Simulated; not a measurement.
Born–Oppenheimer molecular dynamics of ClH + H4N (7 atoms, charge 1, multiplicity 1). It starts from a relaxed structure.

All numbers below come from an electronic-structure code, UKS B3LYP/def2-SVP.

```
ensemble        : NVT, Langevin thermostat
time step       : 1 fs
steps asked     : 150
set temperature : 1500 K
friction        : 0.02 /fs
seed            : 568687
```

First frame:

```xyz
7
Properties=species:S:1:pos:R:3
N -0.111 -0.032 -0.995
H -0.470 0.880 -1.312
H -0.065 -0.048 0.057
H 0.827 -0.189 -1.391
H -0.744 -0.778 -1.318
Cl -0.238 -0.224 2.242
H 0.800 0.391 2.717
```

Problem. What does the run give?

Solution. All steps were run.

```yaml
steps_done: 150
time_covered: 150 fs
mean_temperature_over_the_second_half: 1386 K
spread_of_the_potential_energy_over_the_second_half: 42.1 meV per atom
mean_potential_energy_of_the_second_half_above_the_start: 147.4 meV per atom
```

A run of 0.15 ps of so small a system gives no equilibrium averages. Limits of this set-up: the dipole of an ion depends on the origin.

Problem. What happens to the structure?

Solution. The same pairs are bonded in the first frame and the last. Pairs count as bonded within 1.25 times the sum of covalent radii (0.12 Å more for H–H). This is one draw of velocities; another would differ in detail.

Problem. How do temperature and energy run in time?

Solution. 
| time (fs) | T (K) | potential energy less start (eV) |
| --- | --- | --- |
| 0.0 | 1286 | 0.000 |
| 7.0 | 535 | 0.402 |
| 14.0 | 296 | 0.686 |
| 21.0 | 986 | 0.254 |
| 28.0 | 839 | 0.692 |
| 35.0 | 904 | 0.513 |
| 42.0 | 887 | 0.565 |
| 49.0 | 1590 | 0.407 |
| 56.0 | 1275 | 0.823 |
| 63.0 | 704 | 0.635 |
| 70.0 | 1211 | 0.445 |
| 77.0 | 551 | 1.201 |
| 84.0 | 1880 | 0.700 |
| 91.0 | 1593 | 1.225 |
| 98.0 | 1673 | 1.110 |
| 105.0 | 2189 | 0.508 |
| 112.0 | 757 | 1.584 |
| 119.0 | 1634 | 0.582 |
| 126.0 | 1508 | 0.932 |
| 133.0 | 1262 | 1.157 |
| 140.0 | 1479 | 0.801 |
| 147.0 | 1282 | 0.989 |

Run time: 3.8 min on 1 thread of Arm Neoverse V2, on a shared host, peak memory 0.22 GiB.
